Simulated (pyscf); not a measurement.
Optimised with ωB97X-D3(BJ)/def2-SVP in PySCF.

**Question.** PBE/def2-TZVP puts the barrier of `[OH2]` + `[O]=[Hf]([OH])[Cl]` → `[OH][Hf]([OH])([OH])[Cl]` (addition across a multiple bond or ene-type step; singlet surface; H–O broken, Hf–O, H–O formed) at -30.3 kcal/mol and the reaction energy at -73.0 kcal/mol, from the separated reactants. What do B3LYP-D3(BJ)/def2-TZVP, PBE0-D3(BJ)/def2-TZVP, ωB97M-D3(BJ)/def2-TZVP give on the same structures?

**Answer.** B3LYP-D3(BJ): ΔE‡ = -30.2 kcal/mol, ΔE = -79.7 kcal/mol; PBE0-D3(BJ): ΔE‡ = -31.6 kcal/mol, ΔE = -79.3 kcal/mol; ωB97M-D3(BJ): ΔE‡ = -29.9 kcal/mol, ΔE = -81.0 kcal/mol. PBE's barrier lies among them. Its reaction energy lies over all of them, by 6.3 to 8.0 kcal/mol. On the reactant side the descent ends in an adduct with a Hf–O contact, 37.8 kcal/mol under the separated species and 5.7 kcal/mol under the saddle at ωB97X-D3(BJ)/def2-TZVP. At PBE, B3LYP-D3(BJ), PBE0-D3(BJ), ωB97M-D3(BJ) the saddle lies under the separated reactants, which points to a path from their complex (located at ωB97X-D3(BJ) alone). What is counted as formed (Hf–O) is already present as a longer contact in the reactant adduct; forming that adduct is a step of its own. At the saddle there is also a short H–Hf contact that neither side keeps. At ωB97X-D3(BJ)/def2-TZVP the barrier from the zero used here is -32.1 kcal/mol. This is the saddle that the search found; another between the same sides may lie lower. Elements past Kr carry the def2 core potentials, without spin-orbit coupling.
